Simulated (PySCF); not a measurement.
# One shape, several levels: BHO2 (oxoborinic acid)

Aim: a comparison of 4 runs (B2PLYP/STO-3G, B3LYP/STO-3G, PBE/STO-3G, wB97X-V/STO-3G) of BHO2 (oxoborinic acid). 

The calculation is run with PySCF 2.14.0.

## (1) Starting point

BHO2 has 4 atoms, charge 0, and is taken as a singlet. As SMILES, `O=BO`. The shape is that of a PBE0-D4/def2-TZVP optimisation.

Bond lengths: O1–B2 1.210 Å, B2–O3 1.322 Å, O3–H4 0.960 Å. Angles: O1–B2–O3 177.5°, B2–O3–H4 117.0°.

## (2) The energy at B2PLYP/STO-3G (run 1)

File job.py:

```python
from pyscf import gto, dft, mp

system = gto.M(
    atom='O -1.555100 0.523500 0.428500; B -0.423900 0.132000 0.248600; O 0.816700 -0.302000 0.108600; H 1.162300 -0.353500 -0.785700',
    verbose=3,
    basis='sto-3g',
    spin=0,
    max_memory=1860,
)

mf = dft.RKS(system)
mf.xc = '0.53*HF + 0.47*B88, 0.73*LYP'
mf.conv_tol = 1e-10
mf.grids.level = 5
mf.kernel()
if not mf.converged:
    mf = mf.newton().run(mf.mo_coeff, mf.mo_occ)

pt = mp.MP2(mf, frozen=3).run()
e_final = mf.e_tot + 0.27 * pt.e_corr
print('PT2 part  %.8f' % (0.27 * pt.e_corr))
print(f'total energy: {e_final:.8f} hartree')
```

Command:

```console
$ OMP_NUM_THREADS=1 python job.py
```

What it wrote:

```text
converged SCF energy = -173.273654880935
E(RMP2) = -173.4885890276  E_corr = -0.214934146664981
E(SCS-RMP2) = -173.48586390209  E_corr = -0.212209021155778
PT2 part  -0.05803222
total energy: -173.33168710 hartree
```

Wall time 2.1 s (1 thread of Arm Neoverse V2, shared host); peak memory 0.18 GiB.

## (3) The energy at B3LYP/STO-3G (run 2)

File calc.py:

```python
from pyscf import gto, dft

mol = gto.M(
    atom='''
O     -1.555100     0.523500     0.428500
B     -0.423900     0.132000     0.248600
O      0.816700    -0.302000     0.108600
H      1.162300    -0.353500    -0.785700
''',
    basis='sto-3g',
    verbose=3,
    max_memory=1860,
)

mf = dft.RKS(mol, xc='b3lyp')
mf.conv_tol = 1e-10
mf.grids.level = 5
mf.kernel()
if not mf.converged:
    mf = mf.newton().run(mf.mo_coeff, mf.mo_occ)

energy = mf.e_tot
print('E(%s) = %.9f' % ('B3LYP', energy))
```

Command:

```console
$ OMP_NUM_THREADS=1 python calc.py
```

What it wrote:

```text
converged SCF energy = -173.551546557213
E(B3LYP) = -173.551546557
```

Run time: 2 s. Hardware: 1 thread of Arm Neoverse V2, shared host; peak memory 0.18 GiB.

Run 3 isn't shown in full; the table further down has it.

## (4) A single-point energy at wB97X-V/STO-3G (run 4)

File input.py:

```python
from pyscf import gto, dft

mol = gto.M(
    atom=[
    ('O', (-1.555100, 0.523500, 0.428500)),
    ('B', (-0.423900, 0.132000, 0.248600)),
    ('O', (0.816700, -0.302000, 0.108600)),
    ('H', (1.162300, -0.353500, -0.785700)),
],
    max_memory=1860,
    basis='sto-3g',
    verbose=3,
)

mf = dft.RKS(mol, xc='wb97x-v')
mf.conv_tol = 1e-10
mf.grids.level = 5
mf.nlcgrids.level = 1
mf.kernel()
if not mf.converged:
    mf = mf.newton().run(mf.mo_coeff, mf.mo_occ)

etot = mf.e_tot
print('E(%s) = %.9f' % ('WB97X-V', etot))
```

Command:

```console
$ OMP_NUM_THREADS=1 python input.py
```

What it wrote:

```text
converged SCF energy = -173.514492247945
E(WB97X-V) = -173.514492248
```

Wall time 12 s (1 thread of Arm Neoverse V2, shared host); peak memory 0.18 GiB.

## (5) Overview of the runs

| run | level | frozen core orbitals | nlc grid | energy (Eh) | dipole moment (D) | HOMO energy (eV) | LUMO energy (eV) | wall time |
| --- | --- | --- | --- | --- | --- | --- | --- | --- |
| 1 | B2PLYP/STO-3G | 3 | – | -173.331687 | 2.69 | -7.09 | 7.28 | 2.1 s |
| 2 | B3LYP/STO-3G | – | – | -173.551547 | 2.67 | -5.22 | 5.15 | 2 s |
| 3 | PBE/STO-3G | – | – | -173.366943 | 2.66 | -3.80 | 4.19 | 1.9 s |
| 4 | wB97X-V/STO-3G | – | 1 | -173.514492 | 2.64 | -7.88 | 8.09 | 12 s |

## (6) Results

| quantity | value |
| --- | --- |
| run 4: total energy | -173.51449 Eh |
| run 4: dipole moment | 2.64 D |
| run 4: HOMO energy | -7.88 eV |
| run 4: LUMO energy | 8.09 eV |
| run 4: HOMO–LUMO gap | 15.97 eV |

The dipole moment (its size) runs from 2.64 D (wB97X-V/STO-3G) to 2.69 D (B2PLYP/STO-3G). A double hybrid's value is that of its SCF part. The HOMO–LUMO gap runs from 8.00 eV (PBE/STO-3G) to 15.97 eV (wB97X-V/STO-3G). Totals of different functionals can't be ranked against each other. In runs 1, 2, 3, 4 the basis is minimal, so the values are rough. All runs together took 18 s, the longest 12 s.
